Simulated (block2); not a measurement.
# NS (Mononitrogen monosulfide) at DMRG/STO-3G, part 2 of 2

block2 0.5.4. The steps go on from the part before.

## (3) The quartet: a single-point energy at DMRG/STO-3G

Input file mol.xyz:

```xyz
2
NS
N      0.000000     0.000000     0.000000
S      0.000000     0.000000     1.463180
```

Input file block2_dmrg.py:

```python
import numpy as np
from pyscf import cc, dft, gto, mcscf, mp, scf
from pyblock2._pyscf.ao2mo import integrals as itg
from pyblock2.driver.core import DMRGDriver, SymmetryTypes

mol = gto.M(atom="mol.xyz", basis="sto-3g", spin=3, verbose=3)
print("basis functions                = %d" % (mol.nao))
mf = scf.ROHF(mol)
mf.conv_tol = 1e-10
mf.max_cycle = 200
mf.kernel()
if not mf.converged:
    mf = mf.newton().run(mf.mo_coeff, mf.mo_occ)
print("SCF energy                     = %.10f" % (mf.e_tot))
# single-reference ladder for comparison
ref = scf.UHF(mol).run(mf.make_rdm1(), conv_tol=1e-10)
pt = mp.MP2(ref, frozen=6).run()
mycc = cc.CCSD(ref, frozen=6)
mycc.max_cycle = 150
mycc.kernel()
print(f"E(MP2)                         = {pt.e_tot:.10f}")
if mycc.converged:
    print(f"CCSD total energy              = {mycc.e_tot:.10f}")
    print("CCSD(T) total energy           = %.10f" % (mycc.e_tot + mycc.ccsd_t()))
# a few density functionals on the same geometry and basis
ks = dft.UKS(mol, xc="r2scan").set(conv_tol=1e-9, verbose=3).run(mf.make_rdm1())
if ks.converged:
    print(f"E(r2SCAN)                      = {ks.e_tot:.8f}")
ks = dft.UKS(mol, xc="blyp").set(conv_tol=1e-9, verbose=3).run(mf.make_rdm1())
if ks.converged:
    print("E(BLYP)                        = %.8f" % (ks.e_tot))
ks = dft.UKS(mol, xc="pbe").set(conv_tol=1e-9, verbose=3).run(mf.make_rdm1())
if ks.converged:
    print(f"E(PBE)                         = {ks.e_tot:.8f}")
# natural orbitals of MP2 give a compact matrix product state
occ_no, mo = mcscf.addons.make_natural_orbitals(mp.MP2(mf.to_uhf(), frozen=6).run())
mf.mo_coeff = mo
ncas, n_elec, spin, ecore, h1e, g2e, orb_sym = itg.get_rhf_integrals(mf, ncore=6, ncas=8, pg_symm=False, g2e_symm=8)
driver = DMRGDriver(scratch="./tmp", symm_type=SymmetryTypes.SU2, stack_mem=1500 << 20, n_threads=1)
driver.initialize_system(n_sites=ncas, n_elec=n_elec, spin=spin, orb_sym=orb_sym)
mpo = driver.get_qc_mpo(h1e=h1e, g2e=g2e, ecore=ecore, iprint=1)
occs = np.array([1.7] * 4 + [1.0] * 3 + [0.3] * 1)
ket = driver.get_random_mps(tag="GS", bond_dim=25, nroots=1, occs=occs)
bond_dims = [25] * 2 + [50] * 4 + [100] * 3
noises = [0.0001] * 2 + [0.0001] * 4 + [1e-05] * 3 + [0]
thrds = [1e-09] * 9
e = driver.dmrg(mpo, ket, n_sweeps=15, tol=1e-07, bond_dims=bond_dims, noises=noises, thrds=thrds, iprint=1)
ms, dws, es = driver.get_dmrg_results()
print("DW                             = %.3e" % (dws[-1]))
print("final energy                   = %.10f" % (e))
dm1 = driver.get_1pdm(ket)
print("occupation numbers             =", np.round(np.linalg.eigvalsh(dm1)[::-1], 5).tolist())
c_act = mf.mo_coeff[:, 6:14]
dm_ao = c_act @ dm1 @ c_act.T + 2 * mf.mo_coeff[:, :6] @ mf.mo_coeff[:, :6].T
print("dipole / D                     =", np.round(scf.hf.dip_moment(mol, dm_ao, verbose=0), 4).tolist())
print("largest bipartite entropy      = %.4f" % (max(driver.get_bipartite_entanglement(ket))))
csf, coef = driver.get_csf_coefficients(ket, cutoff=0.05, iprint=1)
print("c0^2                           = %.4f" % (np.max(np.abs(coef)) ** 2))
# FCI check
ci = mcscf.CASCI(mf, 8, (7, 4))
ci.fix_spin_(ss=3.75)
ci.fcisolver.conv_tol = 1e-10
ci.fcisolver.max_cycle = 200
ci.kernel()
print(f"FCI energy                     = {ci.e_tot:.10f}")
```

Run with:

```bash
$ python block2_dmrg.py
```

Output:

```text
basis functions                = 14
converged SCF energy = -446.727721202128
SCF energy                     = -446.7277212021
converged SCF energy = -446.72795076726  <S^2> = 3.7504339  2S+1 = 4.000217
E(UMP2) = -446.775301871154  E_corr = -0.0473511038940064
E(SCS-UMP2) = -446.76562875941  E_corr = -0.0376779921500372
E(UCCSD) = -446.7877652836685  E_corr = -0.05981451640841504
E(MP2)                         = -446.7753018712
CCSD total energy              = -446.7877652837
UCCSD(T) correction = -0.000931811130386585
CCSD(T) total energy           = -446.7886970948

WARN: HOMO -0.0443976872025671 >= LUMO -0.142181913145373

WARN: HOMO -0.0255448117071147 >= LUMO -0.10027177413592

WARN: HOMO -0.046157107418789 >= LUMO -0.135219158129706

WARN: HOMO -0.0460702971437623 >= LUMO -0.135717591673645

WARN: HOMO -0.0461115866820067 >= LUMO -0.13571845082275

WARN: HOMO -0.0461018660331596 >= LUMO -0.13571541061218

WARN: HOMO -0.0461020727650407 >= LUMO -0.13571459438506

WARN: HOMO -0.0461020074086102 >= LUMO -0.135714429506159

converged SCF energy = -447.537459173057  <S^2> = 3.7502621  2S+1 = 4.000131
E(r2SCAN)                      = -447.53745917

WARN: HOMO -0.0203353256505306 >= LUMO -0.171405204316669

WARN: HOMO 0.0440621622381705 >= LUMO -0.0787174561268711

WARN: HOMO -0.0212800013573265 >= LUMO -0.157902613753437

WARN: HOMO -0.0206662784517424 >= LUMO -0.158124019578091

WARN: HOMO -0.0208353694138178 >= LUMO -0.157884101606459

WARN: HOMO -0.0208169955609005 >= LUMO -0.157838780274175

WARN: HOMO -0.0208172046887074 >= LUMO -0.157836517834402

WARN: HOMO -0.0208176872275187 >= LUMO -0.157838110028348

converged SCF energy = -447.507949032179  <S^2> = 3.7502007  2S+1 = 4.0001003
E(BLYP)                        = -447.50794903

WARN: HOMO -0.0270084487456463 >= LUMO -0.169217076194789

WARN: HOMO 0.0208179288471451 >= LUMO -0.0976880724706781

WARN: HOMO -0.02776612205955 >= LUMO -0.158956482370016

WARN: HOMO -0.0272247586312558 >= LUMO -0.159377508670027

WARN: HOMO -0.0273229110411226 >= LUMO -0.159251864990639

WARN: HOMO -0.0273089942973824 >= LUMO -0.15921890175315

WARN: HOMO -0.0273082194101442 >= LUMO -0.159213423710645

WARN: HOMO -0.0273086671535139 >= LUMO -0.159215116834316

converged SCF energy = -447.320100636041  <S^2> = 3.7502383  2S+1 = 4.0001191
E(PBE)                         = -447.32010064
E(UMP2) = -446.772841980985  E_corr = -0.0451207788570074
E(SCS-UMP2) = -446.763388361695  E_corr = -0.035667159566657
integral symmetrize error =  0.0
integral cutoff error =  0.0
mpo terms =       2516

Build MPO | Nsites =     8 | Nterms =       2516 | Algorithm = FastBIP | Cutoff = 1.00e-20
 Site =     0 /     8 .. Mmpo =    13 DW = 0.00e+00 NNZ =       13 SPT = 0.0000 Tmvc = 0.000 T = 0.001
 Site =     1 /     8 .. Mmpo =    38 DW = 0.00e+00 NNZ =      128 SPT = 0.7409 Tmvc = 0.000 T = 0.002
 Site =     2 /     8 .. Mmpo =    60 DW = 0.00e+00 NNZ =      257 SPT = 0.8873 Tmvc = 0.000 T = 0.002
 Site =     3 /     8 .. Mmpo =    90 DW = 0.00e+00 NNZ =      411 SPT = 0.9239 Tmvc = 0.000 T = 0.002
 Site =     4 /     8 .. Mmpo =    60 DW = 0.00e+00 NNZ =     1169 SPT = 0.7835 Tmvc = 0.000 T = 0.003
 Site =     5 /     8 .. Mmpo =    38 DW = 0.00e+00 NNZ =      257 SPT = 0.8873 Tmvc = 0.000 T = 0.001
 Site =     6 /     8 .. Mmpo =    14 DW = 0.00e+00 NNZ =      131 SPT = 0.7538 Tmvc = 0.000 T = 0.001
 Site =     7 /     8 .. Mmpo =     1 DW = 0.00e+00 NNZ =       14 SPT = 0.0000 Tmvc = 0.000 T = 0.000
Ttotal =      0.012 Tmvc-total = 0.002 MPO bond dimension =    90 MaxDW = 0.00e+00
NNZ =         2380 SIZE =        16413 SPT = 0.8550

Rank =     0 Ttotal =      0.012 MPO method = FastBipartite bond dimension =      90 NNZ =         2380 SIZE =        16413 SPT = 0.8550

Sweep =    0 | Direction =  forward | Bond dimension =   25 | Noise =  1.00e-04 | Dav threshold =  1.00e-09
Time elapsed =      0.098 | E =    -446.7823441195 | DW = 3.88178e-07

Sweep =    1 | Direction = backward | Bond dimension =   25 | Noise =  1.00e-04 | Dav threshold =  1.00e-09
Time elapsed =      0.204 | E =    -446.7885362573 | DE = -6.19e-03 | DW = 4.74256e-06

Sweep =    2 | Direction =  forward | Bond dimension =   50 | Noise =  1.00e-04 | Dav threshold =  1.00e-09
Time elapsed =      0.347 | E =    -446.7893107130 | DE = -7.74e-04 | DW = 9.42495e-08

Sweep =    3 | Direction = backward | Bond dimension =   50 | Noise =  1.00e-04 | Dav threshold =  1.00e-09
Time elapsed =      0.483 | E =    -446.7893263455 | DE = -1.56e-05 | DW = 6.50810e-08

Sweep =    4 | Direction =  forward | Bond dimension =   50 | Noise =  1.00e-04 | Dav threshold =  1.00e-09
Time elapsed =      0.626 | E =    -446.7893263455 | DE = 3.30e-11 | DW = 8.72357e-08

Sweep =    5 | Direction = backward | Bond dimension =   50 | Noise =  1.00e-04 | Dav threshold =  1.00e-09
Time elapsed =      0.759 | E =    -446.7893263454 | DE = 6.32e-11 | DW = 6.50561e-08

Sweep =    6 | Direction =  forward | Bond dimension =  100 | Noise =  1.00e-05 | Dav threshold =  1.00e-09
Time elapsed =      0.944 | E =    -446.7893263453 | DE = 7.55e-11 | DW = 7.28753e-14

Sweep =    7 | Direction = backward | Bond dimension =  100 | Noise =  1.00e-05 | Dav threshold =  1.00e-09
Time elapsed =      1.129 | E =    -446.7893263453 | DE = 3.55e-15 | DW = 4.07202e-12

Sweep =    8 | Direction =  forward | Bond dimension =  100 | Noise =  1.00e-05 | Dav threshold =  1.00e-09
Time elapsed =      1.324 | E =    -446.7893263453 | DE = 7.11e-15 | DW = 7.28753e-14

Sweep =    9 | Direction = backward | Bond dimension =  100 | Noise =  0.00e+00 | Dav threshold =  1.00e-08
Time elapsed =      1.469 | E =    -446.7893263453 | DE = -3.20e-14 | DW = 3.36238e-20

DW                             = 3.362e-20
final energy                   = -446.7893263453
occupation numbers             = [1.99538, 1.97659, 1.96912, 1.96912, 1.03008, 1.03008, 1.00322, 0.02642]
dipole / D                     = [-0.0002, -0.0001, 0.0604]
largest bipartite entropy      = 0.3304
DTRIE T =      0.001
Number of CSF =          6 (cutoff =      0.05)
Sum of weights of included CSF =    0.975395955236305

CSF          0 2222---0  =    0.972342811211122
CSF          1 22--22-0  =   -0.133327575166376
CSF          2 2-2--220  =    0.056975234118774
CSF          3 2--22-20  =   -0.056972874243297
CSF          4 22-22-0-  =    0.053278411090756
CSF          5 222--20-  =   -0.053277534025367
c0^2                           = 0.9455
CASCI E = -446.789326346116  E(CI) = -29.9996479116058  S^2 = 3.7500000
FCI energy                     = -446.7893263461
```

It took 6.3 s on 1 thread of Arm Neoverse N1, shared host; peak memory 0.25 GiB.

## (4) Outcome

This closing draws on all 2 parts.

At DMRG/STO-3G, 6 core orbitals frozen:

| quantity | value |
| --- | --- |
| run 1, DMRG/STO-3G: total energy | -446.94247 Eh |
| run 1, DMRG/STO-3G: dipole moment (of the density that the program reports) | 1.57 D |
| quartet: total energy | -446.78933 Eh |
| quartet: dipole moment (of the density that the program reports) | 0.06 D |
| vertical energy of the quartet above the doublet | 4.167 eV |

At this shape the quartet lies 4.17 eV (96 kcal/mol) above the doublet. In a minimal basis such a difference can be off by several eV, whatever the method.
